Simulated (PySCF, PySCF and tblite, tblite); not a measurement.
# C₄H₈O: conformers and averaged spectra, part 2 of 3

PySCF and tblite. Atoms count from 0. Earlier steps stand in the parts before.

## 5. Shieldings, conformer 2: PBE0/pcSseg-1 in dimethylsulfoxide

What the job is given:

```
{"job": {"xc": "PBE0", "basis": "pcSseg-1", "solvent": "dimethylsulfoxide", "kind": "nmr", "pop": false}, "charge": 0, "multiplicity": 1}
C     -2.192144    -0.176140    -0.008276
C     -1.089827     0.549126    -0.015978
C      0.223744     0.087060    -0.558054
C      1.300134     0.074068     0.536212
O      2.571990    -0.269994     0.043638
H     -2.217294    -1.174709    -0.413807
H     -3.118486     0.195937     0.394792
H     -1.090395     1.548911     0.398258
H      0.553181     0.763681    -1.351670
H      0.122331    -0.915793    -0.981723
H      1.414044     1.073372     0.962687
H      0.996467    -0.612995     1.339898
H      2.521869    -1.142035    -0.363705
```

The log of the run:

```text
coarse grid: 10392 points
cycle   1  E = -232.0216316872  dE =  4.742e-01  |g| = 6.141e-01  |ddm| = 3.002e+00
cycle   2  E = -231.9856308149  dE =  3.600e-02  |g| = 7.803e-01  |ddm| = 1.007e+00
cycle   3  E = -232.0939532085  dE = -1.083e-01  |g| = 7.048e-02  |ddm| = 6.161e-01
cycle   4  E = -232.0948856947  dE = -9.325e-04  |g| = 2.426e-02  |ddm| = 6.692e-02
cycle   5  E = -232.0950250094  dE = -1.393e-04  |g| = 5.503e-03  |ddm| = 2.182e-02
cycle   6  E = -232.0950301028  dE = -5.093e-06  |g| = 3.007e-03  |ddm| = 5.431e-03
final grid: 99016 points
cycle   7  E = -232.1360607320  dE = -2.363e-05  |g| = 1.030e-02  |ddm| = 2.136e-02
cycle   8  E = -232.1360362361  dE =  2.450e-05  |g| = 1.481e-02  |ddm| = 1.777e-02
cycle   9  E = -232.1360847882  dE = -4.855e-05  |g| = 1.262e-03  |ddm| = 1.057e-02
cycle  10  E = -232.1360851721  dE = -3.839e-07  |g| = 1.577e-04  |ddm| = 9.296e-04
cycle  11  E = -232.1360851759  dE = -3.812e-09  |g| = 1.018e-04  |ddm| = 1.624e-04
cycle  12  E = -232.1360851780  dE = -2.083e-09  |g| = 1.309e-05  |ddm| = 7.356e-05
cycle  13  E = -232.1360851780  dE = -3.689e-11  |g| = 2.679e-06  |ddm| = 1.258e-05
converged SCF energy = -232.1360851780

GIAO shielding tensors (ppm)
atom      isotropic    diamagn.    paramagn.     s11        s22        s33       span
  0 C       64.032     254.482    -190.451    -48.795     82.724    158.165    206.961
  1 C       42.172     257.010    -214.838    -80.644     45.772    161.388    242.032
  2 C      141.587     248.881    -107.294    117.809    141.536    165.416     47.607
  3 C      118.373     245.412    -127.039     86.983    107.267    160.871     73.889
  4 O      301.690     388.196     -86.506    269.485    304.468    331.118     61.634
  5 H       26.109      31.501      -5.392     22.948     25.546     29.834      6.886
  6 H       26.318      29.261      -2.942     23.477     25.382     30.096      6.619
  7 H       25.502      31.734      -6.232     23.392     24.771     28.343      4.950
  8 H       29.066      30.759      -1.693     26.212     28.140     32.845      6.633
  9 H       29.405      32.679      -3.274     26.501     29.564     32.152      5.651
 10 H       27.789      29.969      -2.180     23.454     28.330     31.585      8.131
 11 H       27.835      30.738      -2.903     23.336     28.652     31.518      8.182
 12 H       30.550      31.358      -0.809     21.778     27.926     41.945     20.167
```

It took 7.6 s on 1 thread of AMD EPYC 7B13, shared host.

This run: HOMO -7.38 eV, LUMO 0.40 eV; dipole 1.70 D.

## 6. Shieldings, conformer 3: PBE0/pcSseg-1 in dimethylsulfoxide

What the job is given:

```
{"job": {"xc": "PBE0", "basis": "pcSseg-1", "solvent": "dimethylsulfoxide", "kind": "nmr", "pop": false}, "charge": 0, "multiplicity": 1}
C      2.008057    -0.299166     0.229781
C      0.842150    -0.595077    -0.312873
C     -0.084358     0.409097    -0.922925
C     -1.365271     0.583622    -0.088525
O     -2.196934    -0.549519    -0.098419
H      2.381837     0.711538     0.249858
H      2.642420    -1.050531     0.668424
H      0.498848    -1.622758    -0.326766
H     -0.371570     0.083045    -1.925602
H      0.411712     1.377679    -0.995768
H     -1.092367     0.855216     0.942059
H     -1.970353     1.389556    -0.510618
H     -1.708559    -1.292215     0.273394
```

The log of the run:

```text
coarse grid: 10392 points
cycle   1  E = -232.0201083917  dE =  4.769e-01  |g| = 6.176e-01  |ddm| = 3.002e+00
cycle   2  E = -231.9808746320  dE =  3.923e-02  |g| = 7.926e-01  |ddm| = 9.878e-01
cycle   3  E = -232.0934342458  dE = -1.126e-01  |g| = 7.005e-02  |ddm| = 5.970e-01
cycle   4  E = -232.0943460634  dE = -9.118e-04  |g| = 2.390e-02  |ddm| = 6.316e-02
cycle   5  E = -232.0944814089  dE = -1.353e-04  |g| = 4.964e-03  |ddm| = 2.104e-02
cycle   6  E = -232.0944853118  dE = -3.903e-06  |g| = 2.745e-03  |ddm| = 5.176e-03
final grid: 99016 points
cycle   7  E = -232.1354148230  dE = -2.361e-05  |g| = 1.004e-02  |ddm| = 2.181e-02
cycle   8  E = -232.1353935335  dE =  2.129e-05  |g| = 1.417e-02  |ddm| = 1.657e-02
cycle   9  E = -232.1354373556  dE = -4.382e-05  |g| = 1.261e-03  |ddm| = 9.716e-03
cycle  10  E = -232.1354377400  dE = -3.843e-07  |g| = 1.600e-04  |ddm| = 9.383e-04
cycle  11  E = -232.1354377439  dE = -3.962e-09  |g| = 1.018e-04  |ddm| = 1.625e-04
cycle  12  E = -232.1354377460  dE = -2.110e-09  |g| = 1.295e-05  |ddm| = 7.253e-05
cycle  13  E = -232.1354377461  dE = -3.371e-11  |g| = 2.157e-06  |ddm| = 1.297e-05
converged SCF energy = -232.1354377461

GIAO shielding tensors (ppm)
atom      isotropic    diamagn.    paramagn.     s11        s22        s33       span
  0 C       63.405     254.509    -191.104    -48.294     80.278    158.232    206.526
  1 C       40.301     257.984    -217.682    -89.315     40.435    169.784    259.098
  2 C      143.515     248.482    -104.967    132.611    145.487    152.447     19.836
  3 C      116.470     244.838    -128.368     90.441    111.184    147.784     57.344
  4 O      308.034     390.751     -82.717    292.943    307.957    323.201     30.258
  5 H       26.123      31.378      -5.255     22.820     25.603     29.944      7.124
  6 H       26.148      29.847      -3.700     23.341     25.266     29.836      6.494
  7 H       25.029      32.498      -7.470     22.457     23.959     28.669      6.213
  8 H       29.158      30.197      -1.038     26.360     27.692     33.424      7.064
  9 H       29.581      31.741      -2.160     25.754     28.856     34.134      8.380
 10 H       27.804      30.593      -2.789     23.103     28.022     32.286      9.183
 11 H       27.609      29.076      -1.467     22.963     27.859     32.003      9.039
 12 H       30.065      32.870      -2.805     20.427     28.407     41.361     20.934
```

Wall time 7.8 s (1 thread of AMD EPYC 7B13, shared host).

This run: HOMO -7.38 eV, LUMO 0.28 eV; dipole 1.68 D.

## 7. Shieldings, conformer 4: PBE0/pcSseg-1 in dimethylsulfoxide

What the job is given:

```
{"job": {"xc": "PBE0", "basis": "pcSseg-1", "solvent": "dimethylsulfoxide", "kind": "nmr", "pop": false}, "charge": 0, "multiplicity": 1}
C      2.124633    -0.478274    -0.166209
C      0.914960    -0.389604     0.351869
C     -0.065277     0.695039     0.033425
C     -1.400499     0.113192    -0.451909
O     -2.050814    -0.666393     0.520794
H      2.499581     0.255886    -0.861237
H      2.795624    -1.281837     0.084947
H      0.554692    -1.140022     1.042903
H      0.335987     1.355559    -0.736515
H     -0.251548     1.291871     0.933752
H     -2.054296     0.933655    -0.785200
H     -1.229544    -0.557851    -1.296718
H     -2.177887    -0.130737     1.312370
```

The log of the run:

```text
coarse grid: 10392 points
cycle   1  E = -232.0209805166  dE =  4.777e-01  |g| = 6.176e-01  |ddm| = 2.999e+00
cycle   2  E = -231.9814600195  dE =  3.952e-02  |g| = 7.934e-01  |ddm| = 1.007e+00
cycle   3  E = -232.0946245548  dE = -1.132e-01  |g| = 6.926e-02  |ddm| = 6.157e-01
cycle   4  E = -232.0955084963  dE = -8.839e-04  |g| = 2.360e-02  |ddm| = 6.393e-02
cycle   5  E = -232.0956414420  dE = -1.329e-04  |g| = 4.111e-03  |ddm| = 2.028e-02
cycle   6  E = -232.0956440189  dE = -2.577e-06  |g| = 2.293e-03  |ddm| = 4.359e-03
final grid: 99016 points
cycle   7  E = -232.1360917776  dE = -2.418e-05  |g| = 9.773e-03  |ddm| = 2.301e-02
cycle   8  E = -232.1360742485  dE =  1.753e-05  |g| = 1.339e-02  |ddm| = 1.607e-02
cycle   9  E = -232.1361131094  dE = -3.886e-05  |g| = 1.291e-03  |ddm| = 9.310e-03
cycle  10  E = -232.1361135054  dE = -3.960e-07  |g| = 1.427e-04  |ddm| = 9.414e-04
cycle  11  E = -232.1361135081  dE = -2.710e-09  |g| = 1.030e-04  |ddm| = 1.538e-04
cycle  12  E = -232.1361135103  dE = -2.206e-09  |g| = 1.122e-05  |ddm| = 7.399e-05
cycle  13  E = -232.1361135104  dE = -2.643e-11  |g| = 2.424e-06  |ddm| = 1.089e-05
converged SCF energy = -232.1361135104

GIAO shielding tensors (ppm)
atom      isotropic    diamagn.    paramagn.     s11        s22        s33       span
  0 C       66.521     254.115    -187.594    -44.036     84.965    158.634    202.670
  1 C       38.922     256.980    -218.058    -89.622     38.268    168.120    257.742
  2 C      142.502     248.470    -105.968    131.123    143.026    153.357     22.235
  3 C      118.197     243.588    -125.392     91.043    111.013    152.534     61.490
  4 O      305.827     390.904     -85.077    252.591    300.152    364.739    112.148
  5 H       26.194      31.122      -4.928     23.043     25.582     29.956      6.913
  6 H       26.280      29.510      -3.230     23.481     25.277     30.082      6.601
  7 H       24.924      32.203      -7.280     22.167     23.346     29.258      7.091
  8 H       29.512      31.926      -2.414     26.002     28.780     33.755      7.753
  9 H       29.191      31.079      -1.888     26.222     28.029     33.322      7.099
 10 H       27.287      28.993      -1.707     21.958     27.520     32.382     10.424
 11 H       28.105      29.623      -1.518     23.940     28.111     32.265      8.325
 12 H       30.888      31.807      -0.919     22.561     27.555     42.546     19.985
```

Wall time 8.2 s (1 thread of AMD EPYC 7B13, shared host).

This run: HOMO -7.34 eV, LUMO 0.43 eV; dipole 2.17 D.

## 8. Averages: properties at PBE0/pcSseg-1 in dimethylsulfoxide

What the job is given:

```
{"job": {"study": "conf", "smiles": "C=CCCO", "search": {"seed": 1746, "n_embed": 150, "ff_keep": 22, "window": 1.0, "nmax": 10, "temps": [180, 200, 220, 298.15, 800], "t_ref": 298.15, "order": 0.0005, "w0": 200.0}, "level": {"nmr": {"xc": "PBE0", "basis": "pcSseg-1", "solvent": "dimethylsulfoxide"}}, "kind": "conf"}, "charge": 0, "multiplicity": 1}
C      1.815272     0.589662    -0.276233
C      0.942835     0.021484     0.536396
C     -0.141823    -0.907278     0.089781
C     -1.494965    -0.178361     0.097947
O     -1.558640     0.838879    -0.869177
H      1.827216     0.375118    -1.332866
H      2.564450     1.277705     0.077599
H      0.947844     0.255459     1.593613
H     -0.203926    -1.764984     0.761657
H      0.057178    -1.262252    -0.922679
H     -2.300445    -0.873412    -0.149385
H     -1.684441     0.233797     1.101148
H     -0.774945     1.394669    -0.773512
```

The log of the run:

```text
conformer  sym    E(xTB)   E(DFT)   G(298.15 K)  weight  dipole/D
    1     C1      0.000    0.000    0.000   0.6057    1.995
    2     C1      0.609    0.906    0.872   0.1390    1.697
    3     C1      0.909    1.181    1.166   0.0846    1.678
    4     C1      0.968    0.811    0.751   0.1706    2.174

mean shielding (ppm) by class
class atoms           180 K      200 K      220 K   298.15 K      800 K
  0 C  0             61.896     62.054     62.198     62.627     63.403
  1 C  1             40.756     40.737      40.72     40.672     40.592
  2 C  2            143.942    143.862    143.789     143.57    143.175
  3 C  3            122.363    122.131    121.915    121.241    119.853
  4 O  4            310.725    310.421    310.141    309.293    307.719
  5 H  5             26.111     26.113     26.115      26.12     26.128
  6 H  6             26.136     26.142     26.148     26.166     26.198
  7 H  7             25.345     25.335     25.326     25.298      25.24
  8 H  8,9           29.317     29.317     29.316     29.316     29.318
  9 H  10,11         27.842     27.837     27.832     27.817     27.786
 10 H  12            30.136     30.159      30.18     30.241     30.339
```

The search (ETKDG and KDG, MMFF94s, GFN2-xTB) embedded 150 structures, kept 13 distinct ones after the force field and 11 after xTB; 4 were carried on (window 1.0 kcal/mol at the search's own energies). Energies: PBE0/pcSseg-1 in dimethylsulfoxide with D3(BJ).

Conformer by conformer (298 K):

```tsv
no.	group	mirror pair	ΔE xTB	ΔE DFT	ΔG	weight (%)	μ (D)	C0–C1–C2–C3 (°)	C1–C2–C3–O4 (°)	C2–C3–O4–H12 (°)	A, B, C (GHz)
1	C1	yes	0.00	0.00	0.00	60.6	2.00	-104	67	-50	9.15, 3.42, 2.80
2	C1	yes	0.61	0.91	0.87	13.9	1.70	-119	-176	-59	19.87, 2.18, 2.15
3	C1	yes	0.91	1.18	1.17	8.5	1.68	-111	-68	61	12.48, 2.71, 2.49
4	C1	yes	0.97	0.81	0.75	17.1	2.17	125	63	56	13.07, 2.67, 2.45
```

Energies in kcal/mol. ΔG holds xTB vibrations and rotation, symmetry numbers and mirror pairs.

Weights (%) by temperature:

```tsv
no.	180 K	200 K	220 K	298 K	800 K
1	80.4	76.3	72.4	60.6	37.1
4	9.7	11.4	12.9	17.1	23.1
2	6.9	8.4	9.8	13.9	21.2
3	2.9	3.9	4.9	8.5	18.6
```

Other ways of weighting, at the same temperature:

```tsv
scheme	1	4	2	3	mean μ (D)
DFT free energy	61	17	14	8	1.96
DFT energy, symmetry counted	62	16	13	8	1.96
DFT energy alone	62	16	13	8	1.96
xTB energy, symmetry counted	57	11	20	12	1.92
xTB free energy	55	12	21	12	1.92
lowest conformer only	100	0	0	0	2.00
equal weights	25	25	25	25	1.89
conformers found from three starts alone	81	0	19	0	1.94
```

Shifts against references run at the same level (17O H2O 344.2, 13C TMS 187.9, 1H TMS 31.69 ppm of shielding), by class of atoms, at 298 K:

```tsv
atoms	environment	no. 1	no. 4	no. 2	average
C1	alkene CH	147.0	149.0	145.7	147.2
C0	terminal =CH2 carbon	126.8	121.4	123.8	125.2
C3	sp3 CH2 bonded to O	64.4	69.7	69.5	66.6
C2	allylic sp3 CH2	43.5	45.4	46.3	44.3
H7	hydrogen on an alkene CH	6.30	6.77	6.19	6.39
H5	hydrogen on a terminal =CH2 carbon	5.59	5.50	5.58	5.57
H6	hydrogen on a terminal =CH2 carbon	5.59	5.41	5.37	5.52
H10, H11	hydrogen on an sp3 CH2 bonded to O	3.82	3.99	3.88	3.87
H8, H9	hydrogen on an allylic sp3 CH2	2.37	2.34	2.45	2.37
H12	hydrogen on an alcohol oxygen	1.68	0.80	1.14	1.45
O4	alcohol oxygen	32.0	38.4	42.5	34.9
```

Effective distances for nuclear Overhauser effects, ⟨r⁻⁶⟩^(−1/6) over all pairs of two classes (Å): H5···H6 1.83; H6···H7 2.44; H10···H12 2.53; H8···H10 2.59; H7···H8 2.68; H5···H8 2.69; H8···H12 2.88; H7···H12 2.96.

## 9. Shieldings, conformer 1: OLYP/pcSseg-1 in cyclohexane

What the job is given:

```
{"job": {"xc": "OLYP", "basis": "pcSseg-1", "solvent": "cyclohexane", "kind": "nmr", "pop": false}, "charge": 0, "multiplicity": 1}
C      1.815272     0.589662    -0.276233
C      0.942835     0.021484     0.536396
C     -0.141823    -0.907278     0.089781
C     -1.494965    -0.178361     0.097947
O     -1.558640     0.838879    -0.869177
H      1.827216     0.375118    -1.332866
H      2.564450     1.277705     0.077599
H      0.947844     0.255459     1.593613
H     -0.203926    -1.764984     0.761657
H      0.057178    -1.262252    -0.922679
H     -2.300445    -0.873412    -0.149385
H     -1.684441     0.233797     1.101148
H     -0.774945     1.394669    -0.773512
```

The log of the run:

```text
coarse grid: 10392 points
cycle   1  E = -232.1492692393  dE =  3.844e-01  |g| = 7.596e-01  |ddm| = 3.063e+00
cycle   2  E = -231.9400658359  dE =  2.092e-01  |g| = 1.271e+00  |ddm| = 2.001e+00
cycle   3  E = -232.2677801873  dE = -3.277e-01  |g| = 1.417e-01  |ddm| = 1.478e+00
cycle   4  E = -232.2717570943  dE = -3.977e-03  |g| = 5.004e-02  |ddm| = 1.569e-01
cycle   5  E = -232.2723085301  dE = -5.514e-04  |g| = 1.608e-02  |ddm| = 5.241e-02
cycle   6  E = -232.2723445449  dE = -3.601e-05  |g| = 1.021e-02  |ddm| = 1.850e-02
cycle   7  E = -232.2723725719  dE = -2.803e-05  |g| = 1.161e-03  |ddm| = 8.332e-03
cycle   8  E = -232.2723728865  dE = -3.146e-07  |g| = 3.587e-04  |ddm| = 1.251e-03
final grid: 99016 points
cycle   9  E = -232.3128195724  dE = -4.204e-05  |g| = 1.849e-02  |ddm| = 3.938e-02
cycle  10  E = -232.3126724180  dE =  1.472e-04  |g| = 3.349e-02  |ddm| = 3.689e-02
cycle  11  E = -232.3128852923  dE = -2.129e-04  |g| = 2.400e-03  |ddm| = 2.430e-02
cycle  12  E = -232.3128866370  dE = -1.345e-06  |g| = 5.829e-04  |ddm| = 2.276e-03
cycle  13  E = -232.3128866930  dE = -5.602e-08  |g| = 3.570e-04  |ddm| = 6.796e-04
cycle  14  E = -232.3128867271  dE = -3.407e-08  |g| = 3.713e-05  |ddm| = 3.096e-04
cycle  15  E = -232.3128867274  dE = -3.058e-10  |g| = 6.823e-06  |ddm| = 4.197e-05
converged SCF energy = -232.3128867274

GIAO shielding tensors (ppm)
atom      isotropic    diamagn.    paramagn.     s11        s22        s33       span
  0 C       65.565     253.350    -187.785    -38.817     81.450    154.062    192.879
  1 C       44.165     256.004    -211.839    -64.447     44.560    152.381    216.829
  2 C      139.128     248.240    -109.112    128.522    140.094    148.769     20.247
  3 C      117.882     243.976    -126.094     93.946    108.114    151.584     57.638
  4 O      294.404     390.435     -96.032    267.148    301.469    314.594     47.446
  5 H       26.351      31.997      -5.645     22.937     25.947     30.170      7.233
  6 H       26.317      29.882      -3.565     23.461     25.670     29.821      6.359
  7 H       25.619      32.462      -6.844     23.569     25.772     27.515      3.946
  8 H       29.126      30.367      -1.240     25.538     27.638     34.203      8.666
  9 H       29.553      31.872      -2.319     26.307     28.696     33.658      7.351
 10 H       27.793      28.850      -1.058     23.867     27.395     32.116      8.249
 11 H       27.871      30.148      -2.277     23.173     27.071     33.368     10.195
 12 H       30.389      33.866      -3.476     20.870     29.750     40.548     19.679
```

Wall time 7.3 s (1 thread of AMD EPYC 7B13, shared host).

This run: HOMO -5.81 eV, LUMO -0.61 eV; dipole 1.64 D.

(Continued in part 3 of 3.)
